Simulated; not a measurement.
# BHF2 (SMILES FBF) at RPA@PBE/def2-TZVPP

What is the vertical ionisation energy of BHF2 at RPA@PBE/def2-TZVPP? 

Program for the calculation: unnamed code.

46 further runs of the same task are left out: 46 set aside as unsound or not needed.

## 1. Starting point

The species is BHF2 (4 atoms), meant as a singlet with charge 0. As SMILES, `FBF`. The coordinates come from a PBE0-D4/def2-TZVP relaxation.

Bond lengths: F1–B2 1.313 Å, B2–F3 1.313 Å, B2–H4 1.191 Å. Angles: F1–B2–F3 118.1°, F1–B2–H4 121.0°, F3–B2–H4 121.0°.

## 2. The energy at RPA@PBE/def2-TZVPP

The input, input.yaml:

```yaml
crystal:
  periodic: [false, false, false]
  atoms:
    - {symbol: F, position_ang: [1.154300, 0.456900, -0.361900]}
    - {symbol: B, position_ang: [-0.001900, -0.031000, 0.025200]}
    - {symbol: F, position_ang: [-1.095400, 0.528700, -0.438900]}
    - {symbol: H, position_ang: [-0.057000, -0.954600, 0.775600]}
basis:
  gaussian:
    orbitals: def2-TZVPP
correlation:
  method: rpa
  frozen_orbitals: {B: 1, F: 1, H: 0}
accuracy: high
magnetization:
  spin_polarized: false
hamiltonian:
  xc: pbe
```

Run with:

```
dft run input.yaml --threads 1 --pin off --max-ram 3480MiB --events-out events.jsonl --progress --plain --runs-dir runs
```

The program printed:

```text
Warning: RAYON_NUM_THREADS=1 ignored (pool sized by the plan → 1); use --threads N
Functional definition: PBE
  name "PBE"
  parameter kappa = 0.804
  parameter beta = 0.06672455060314922
  exchange = pbe_x(kappa = kappa, mu = beta*pi^2/3)
  correlation = pbe_c(beta = beta)
1729 factors; integrals over basis functions are off by at most 3.4e-9 eV
mean field evaluation 1: about -6123.5588 eV, gradient 3.9e1 eV
mean field evaluation 2: about -6123.5538 eV, gradient 3.9e1 eV
mean field evaluation 4: about -6125.5648 eV, gradient 7.5e0 eV
mean field evaluation 8: about -6125.6770 eV, gradient 4.2e-2 eV
mean field evaluation 16: about -6125.6770 eV, gradient 1.1e-6 eV
mean field -6125.67704955 eV, -225.1144794379 hartree, gradient 1.3e-8 eV, S^2 0.000000; 0 other end points of the search recorded, 0 dependent functions left out
3 core orbitals not correlated: weight in the atoms' cores, before any rotation towards them, 1.000 or more for the frozen orbitals, at most 0.000 for the correlated occupied ones
reference -6104.35265699 eV, -224.3308224654 hartree; 9, 9 occupied and 95, 95 virtual orbitals, 1729 factors
Total energy: -6129.10325110 eV, -225.2403900224 hartree
```

Wall time 8.7 s (1 thread of Intel Xeon Platinum 8175M at 2.50GHz (Skylake/Cascade Lake), shared host); peak memory 0.35 GiB.

## 3. The doublet cation, same level

The input, input.yaml:

```yaml
basis:
  gaussian:
    orbitals: def2-TZVPP
crystal:
  periodic: [false, false, false]
  atoms:
    - symbol: F
      position_ang: [1.154300, 0.456900, -0.361900]
    - symbol: B
      position_ang: [-0.001900, -0.031000, 0.025200]
    - symbol: F
      position_ang: [-1.095400, 0.528700, -0.438900]
    - symbol: H
      position_ang: [-0.057000, -0.954600, 0.775600]
total_charge: 1
magnetization:
  spin_polarized: true
  initial_magnetization: 1
hamiltonian:
  xc: pbe
correlation:
  method: rpa
  frozen_orbitals: {B: 1, F: 1, H: 0}
accuracy: high
```

Run with:

```
dft run input.yaml --threads 1 --pin off --max-ram 3480MiB --events-out events.jsonl --progress --plain --runs-dir runs
```

The program printed (excerpt; [...] marks lines left out):

```text
Warning: RAYON_NUM_THREADS=1 ignored (pool sized by the plan → 1); use --threads N
Functional definition: PBE
  name "PBE"
[...]
1729 factors; integrals over basis functions are off by at most 3.4e-9 eV
[...]
mean field -6112.18311802 eV, -224.6185866008 hartree, gradient 4.5e-8 eV, S^2 0.752364; 3 other end points of the search recorded, 0 dependent functions left out
3 core orbitals not correlated: weight in the atoms' cores, before any rotation towards them, 1.000 or more for the frozen orbitals, at most 0.000 for the correlated occupied ones
reference -6089.78992912 eV, -223.7956520873 hartree; 9, 8 occupied and 95, 96 virtual orbitals, 1729 factors
Total energy: -6115.04431333 eV, -224.7237335888 hartree
```

Wall time 15 s (1 thread of Intel Xeon Platinum 8175M at 2.50GHz (Skylake/Cascade Lake), shared host); peak memory 0.41 GiB.

## 4. Outcome

Level: RPA@PBE/def2-TZVPP, 3 core orbitals frozen.

| quantity | value |
| --- | --- |
| singlet BHF2: total energy | -225.24039 Eh |
| singlet BHF2: RPA correlation energy (valence) | -909.6 mEh |
| doublet cation: total energy | -224.72373 Eh |
| doublet cation: RPA correlation energy (valence) | -928.1 mEh |
| doublet cation: ⟨S²⟩ of the reference determinant | 0.752 |
| vertical ionisation energy (to the doublet cation) | 14.059 eV |

In words: Removing an electron at fixed nuclei costs 14.06 eV (324 kcal/mol).
